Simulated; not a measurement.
Input for the program: U-B3LYP/cc-pV(T+d)Z on SiH4 (SMILES [SiH4]), a point of a bond scan (R = 2.590 Å). Files ending in .json are basis or fitting sets from the Basis Set Exchange.

Input:
```yaml
crystal:
  periodic: [false, false, false]
  atoms:
    - {symbol: Si, position_ang: [0.00000000, -0.00000000, -0.00000000]}
    - {symbol: H, position_ang: [-0.32137128, -2.00611054, -1.60712335]}
    - {symbol: H, position_ang: [-0.73864197, 1.17247397, -0.52050995]}
    - {symbol: H, position_ang: [1.44017280, 0.32787109, 0.09808491]}
    - {symbol: H, position_ang: [-0.51789009, -0.35399618, 1.34078124]}
basis:
  gaussian:
    orbitals: cc-pV_T+d_Z.json
hamiltonian:
  xc: {name: B3LYP}
magnetization: {spin_polarized: true, initial_magnetization: 0}
```

Output:

```
WARN dft: RAYON_NUM_THREADS=1 ignored (pool sized by the plan → 1); use --threads N
Functional definition: B3LYP
integrals: 0.02 GiB planned
557 factors; their error is unknown
mean field: 0.25 GiB planned
mean field evaluation 1: about -7940.1973 eV, gradient 7.0e0 eV
mean field evaluation 2: about -7940.4562 eV, gradient 2.5e0 eV
mean field evaluation 4: about -7940.4898 eV, gradient 5.4e-2 eV
mean field evaluation 8: about -7940.5335 eV, gradient 2.2e-3 eV
mean field evaluation 16: about -7940.5324 eV, gradient 3.4e-1 eV
mean field evaluation 32: about -7939.3511 eV, gradient 4.7e0 eV
mean field -7940.53775772 eV, -291.8093803063 hartree, gradient 2.0e-5 eV, S^2 0.086337; 3 other end points of the search recorded, 0 dependent functions left out
reference -7940.53798339 eV, -291.8093885997 hartree; 9, 9 occupied and 86, 86 virtual orbitals, 557 factors
Total energy: -7940.53798339 eV, -291.8093885997 hartree
```

The run converged.

Cost: very roughly 1.8 core-seconds.
